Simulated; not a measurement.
in.yaml

```yaml
crystal:
  periodic: [false, false, false]
  atoms:
    - {symbol: Ti, position_ang: [0.000000, 0.000000, 0.000000]}
    - {symbol: H, position_ang: [0.000000, 0.000000, 1.756681]}
basis:
  gaussian: {orbitals: "6-31G*"}
total_charge: 1
magnetization: {spin_polarized: false}
correlation: {method: bccd_t, electrons: outside_noble_gas}
output: {forces: true}
```

```sh
$ dft run in.yaml --threads 1 --pin off --events-out ev --progress --plain --max-ram 2393MiB
```

(1) Roughly how long does this take on 1 thread of Arm Neoverse V1, shared host, and how much host memory?

```
400 factors; integrals over basis functions are off by at most 5.7e-4 eV
mean field evaluation 1: about -23086.8878 eV, gradient 2.3e1 eV
mean field evaluation 2: about -23086.8893 eV, gradient 2.3e1 eV
mean field evaluation 4: about -23090.3062 eV, gradient 4.9e0 eV
mean field evaluation 8: about -23090.6667 eV, gradient 8.8e-1 eV
mean field evaluation 16: about -23090.6857 eV, gradient 9.8e-4 eV
mean field evaluation 32: about -23089.8508 eV, gradient 1.2e1 eV
mean field evaluation 64: about -23091.4128 eV, gradient 2.1e-1 eV
mean field evaluation 96: about -23090.9075 eV, gradient 5.9e-2 eV
mean field evaluation 128: about -23091.0108 eV, gradient 9.9e0 eV
mean field evaluation 160: about -23090.9062 eV, gradient 6.1e-1 eV
...
cycle  15  -1.68725686 eV  change    4.4e-5 eV  update   2.9e-5
cycle  16  -1.68725117 eV  change    5.7e-6 eV  update   2.1e-5
cycle  17  -1.68726500 eV  change   -1.4e-5 eV  update   1.3e-5
cycle  18  -1.68727699 eV  change   -1.2e-5 eV  update   8.2e-6
cycle  19  -1.68728491 eV  change   -7.9e-6 eV  update   4.6e-6
cycle  20  -1.68728972 eV  change   -4.8e-6 eV  update   2.7e-6
cycle  21  -1.68729203 eV  change   -2.3e-6 eV  update   1.5e-6
cycle  22  -1.68729265 eV  change   -6.2e-7 eV  update   7.0e-7
cycle  23  -1.68729277 eV  change   -1.2e-7 eV  update   3.7e-7
cycle  24  -1.68729242 eV  change    3.5e-7 eV  update   2.3e-7
perturbative correction -0.11165596 eV, -0.0041032807 hartree
the calculation of the forces begins
Total energy: -23093.21366578 eV, -848.6599490752 hartree
Atom 0 at     0.000000     0.000000     0.000000 Å, force    -0.000000     0.000000    -0.145895 eV/Å
Atom 1 at     0.000000     0.000000     1.756681 Å, force     0.000000    -0.000000     0.145895 eV/Å
Dipole moment:     0.000000    -0.000000    -0.884424 e Å
```

Forces (eV/Å):
```
Ti   0.000  0.000 -0.146
H    0.000  0.000  0.146
```

## Answers

(1) 6 s wall and 0.09 GiB.
